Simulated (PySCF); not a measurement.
Isomers of C3H7NS. Computed with PBE0-D3(BJ)/def2-SVP geometry optimisation, gas phase (PySCF 2.14.0). Energies are electronic, without zero-point or thermal terms, for one conformer each. No frequencies were run at this level. Point groups hold within 0.08 Å.

Task: Rank from lowest to highest electronic energy at this level (kcal/mol).
A. `[CH3:1]/[N:2]=[CH:3]/[CH2:4][SH:5]` with N2–C3–C4–S5 115°, C3–C4–S5–H -63°
B. `[CH3:1][NH:2][C:3]([CH3:4])=[S:5]` with C1–N2–C3–C4 179°
C. `[CH2:1]=[N:2][CH2:3][CH2:4][SH:5]` with C1–N2–C3–C4 123°, N2–C3–C4–S5 -67°, C3–C4–S5–H 65°
D. `CN(C)C=S`

Result: B (0.0), D (7.6), A (21.1), C (24.7).

As drawn, the lowest has an N–H bond and a C=S bond, which the highest lacks; the highest has a C=N bond and an S–H bond, which the lowest lacks.

```
  SMILES      E (Eh)  E rel (kcal/mol)  dipole (D)  point group      A, B, C (MHz)
CNC(C)=S  -570.89217               0.0        4.51      near Cs   5001, 3579, 2143
CN(C)C=S  -570.88014               7.6        4.71      near Cs   9046, 2421, 1957
C/N=C/CS  -570.85860              21.1        1.27           C1  14197, 1604, 1531
  C=NCCS  -570.85289              24.7        1.45           C1   7410, 2422, 1983
```

Task: How do the relative energies change in single points at PBE0/pcSseg-1 (no added dispersion term) on the same geometries?

Result: 
```csv
SMILES,PBE0-D3(BJ)/def2-SVP (kcal/mol),PBE0/pcSseg-1 (kcal/mol),shift
CNC(C)=S,0.0,0.0,0.0
CN(C)C=S,7.6,7.1,-0.5
C/N=C/CS,21.1,19.2,-1.9
C=NCCS,24.7,23.3,-1.4
```

Each column counts from its own lowest isomer. The order is unchanged; the largest shift is 1.9 kcal/mol.

Wall time of the runs with 12 atoms in the input: PBE0/pcSseg-1 NMR shielding (4 runs), 8.3 to 14 s each; PBE0-D3(BJ)/def2-SVP geometry optimisation (4 runs), 17 to 41 s each. They ran on one thread of Arm Neoverse V1 (where recorded). The times give a sense of scale, and aren't a controlled comparison. Some hosts were shared with other jobs, which can slow a run.
